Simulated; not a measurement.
# B3LYP/6-31G(d) (Cartesian functions) run of PH3 (phosphine)

Aim: the energy change on altering one bond length of PH3 (phosphine) at B3LYP/6-31G* (Cartesian functions), from 2 runs. 

The results are computed with an electronic-structure code.

34 further runs of the same task are left out: 34 set aside as unsound or not needed.

**1. The system as given**

PH3 has 4 atoms, charge 0, and is taken as a singlet. SMILES: `P`. The shape is that of a PBE0-D4/def2-TZVP optimisation.

Bond lengths: P1–H2 1.420 Å, P1–H3 1.420 Å, P1–H4 1.420 Å. Angles: H2–P1–H3 93.1°, H2–P1–H4 93.1°, H3–P1–H4 93.1°.

**2. The energy at B3LYP/6-31G(d) (Cartesian functions)**

molecule.yaml

```yaml
crystal:
  periodic: [false, false, false]
  atoms:
    - {symbol: P, position_ang: [0.346000, -0.326500, -0.332800]}
    - {symbol: H, position_ang: [0.630900, -0.034000, 1.027000]}
    - {symbol: H, position_ang: [-1.005500, -0.663000, -0.057200]}
    - {symbol: H, position_ang: [0.028700, 1.023500, -0.636900]}
basis:
  gaussian:
    orbitals: "6-31G*"
hamiltonian:
  xc: {name: B3LYP}
accuracy: high
output: {orbitals: {seedname: orbitals}}
```

Launch:

```
$ dft run molecule.yaml --threads 1 --pin off --max-ram 3480MiB --events-out events.jsonl --progress --plain --runs-dir runs
```

Output:

```text
Warning: RAYON_NUM_THREADS=1 ignored (pool sized by the plan → 1); use --threads N
Functional definition: B3LYP
  name "B3LYP"
  parameter a0 = 0.2
  parameter ax = 0.72
  parameter ac = 0.81
  exchange = (1 - a0 - ax)*slater_x + ax*b88_x + a0*exact_x
  correlation = (1 - ac)*vwn_rpa_c + ac*lyp_c
456 factors; integrals over basis functions are off by at most 3.0e-9 eV
mean field evaluation 1: about -9337.0198 eV, gradient 8.9e0 eV
mean field evaluation 2: about -9337.1625 eV, gradient 7.2e0 eV
mean field evaluation 4: about -9337.3269 eV, gradient 1.4e-1 eV
mean field evaluation 8: about -9337.3218 eV, gradient 5.4e-4 eV
mean field -9337.32181977 eV, -343.1402478126 hartree, gradient 1.4e-8 eV, S^2 0.000000; 0 other end points of the search recorded, 0 dependent functions left out
reference -9337.32184740 eV, -343.1402488281 hartree; 9, 9 occupied and 16, 16 virtual orbitals, 456 factors
Total energy: -9337.32184740 eV, -343.1402488281 hartree
```

Wall time 1.6 s (1 thread of Intel Xeon Platinum 8488C (Sapphire Rapids), shared host).

**3. The distorted shape**

run.yaml

```yaml
crystal:
  periodic: [false, false, false]
  atoms:
    - {symbol: P, position_ang: [0.504648, -1.001493, -0.180752]}
    - {symbol: H, position_ang: [0.789548, -0.708993, 1.179048]}
    - {symbol: H, position_ang: [-0.846852, -1.337993, 0.094848]}
    - {symbol: H, position_ang: [0.028700, 1.023500, -0.636900]}
basis:
  gaussian:
    orbitals: "6-31G*"
accuracy: high
hamiltonian:
  xc: {name: B3LYP}
output: {orbitals: {seedname: orbitals}}
```

Launch:

```
$ dft run run.yaml --threads 1 --pin off --max-ram 3480MiB --events-out events.jsonl --progress --plain --runs-dir runs
```

Output, shortened:

```text
Warning: RAYON_NUM_THREADS=1 ignored (pool sized by the plan → 1); use --threads N
[... 7 set-up lines as earlier in the session ...]
460 factors; integrals over basis functions are off by at most 3.2e-9 eV
mean field evaluation 1: about -9335.1337 eV, gradient 7.6e0 eV
mean field evaluation 2: about -9334.8892 eV, gradient 1.0e1 eV
mean field evaluation 4: about -9335.3815 eV, gradient 3.1e-1 eV
mean field evaluation 8: about -9335.3752 eV, gradient 1.1e-3 eV
mean field evaluation 16: about -9335.3752 eV, gradient 2.4e-8 eV
mean field -9335.37523747 eV, -343.0687122324 hartree, gradient 2.4e-8 eV, S^2 0.000000; 0 other end points of the search recorded, 0 dependent functions left out
reference -9335.37526628 eV, -343.0687132912 hartree; 9, 9 occupied and 16, 16 virtual orbitals, 460 factors
Total energy: -9335.37526628 eV, -343.0687132912 hartree
```

It took 1.7 s on 1 thread of Intel Xeon Platinum 8488C (Sapphire Rapids), shared host.

**4. Outcome**

Level: B3LYP/6-31G* (Cartesian functions).

| quantity | value |
| --- | --- |
| first shape: total energy | -343.14025 Eh |
| first shape: HOMO energy | -7.51 eV |
| first shape: LUMO energy | 0.89 eV |
| first shape: HOMO–LUMO gap | 8.40 eV |
| distorted shape: total energy | -343.06871 Eh |
| distorted shape: HOMO energy | -7.60 eV |
| distorted shape: LUMO energy | -2.22 eV |
| distorted shape: HOMO–LUMO gap | 5.38 eV |
| energy change with the P1–H4 bond stretched from 1.420 to 2.130 Å | 1.947 eV |

In words: With the P1–H4 bond stretched from 1.420 to 2.130 Å the energy rises by 1.95 eV (188 kJ/mol). The first shape isn't relaxed at this level, so the change isn't measured from a minimum.
